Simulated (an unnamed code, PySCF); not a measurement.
## Smallest direct gap on the k points sampled of zinc-blende AlN (metastable phase) at several levels of theory

No measured value is used here.

```tsv
level (code)	value (eV)	cell (Å³/atom)
LDA (unnamed code)	4.16	10.50
PBE (unnamed code)	4.11	10.50
PBEsol-D3(BJ) (unnamed code)	4.21	10.31
r²SCAN-D4 (unnamed code)	4.92	10.35
PBE0 (unnamed code)	[?]	10.50
Hartree–Fock (unnamed code)	13.42	10.50
G0W0@Hartree–Fock (PySCF)	[?]	10.50
```

Q: Some entries are withheld; supply them.

A: 
- PBE0 (unnamed code), value (eV): 6.20
- G0W0@Hartree–Fock (PySCF), value (eV): 8.50 ± 0.09

At these levels the smallest gap is indirect and lower: LDA 3.24, PBE 3.32, PBEsol-D3(BJ) 3.20, r²SCAN-D4 3.95, PBE0 5.28, Hartree–Fock 12.04, G0W0@Hartree–Fock 7.52 eV. Computed values are for a static lattice.  A ± on a computed value is a rough bar: the spread of its extrapolation, a floor set from checks against published values, or a statistical error. Values are at the measured cell; PBEsol-D3(BJ) at the level's own relaxed cell; r²SCAN-D4 at the level's own relaxed cell. Cutoffs and k meshes differ between the levels. The unnamed code's density-functional and Hartree–Fock values are scalar-relativistic unless marked +SOC, with PAW data made under PBE.
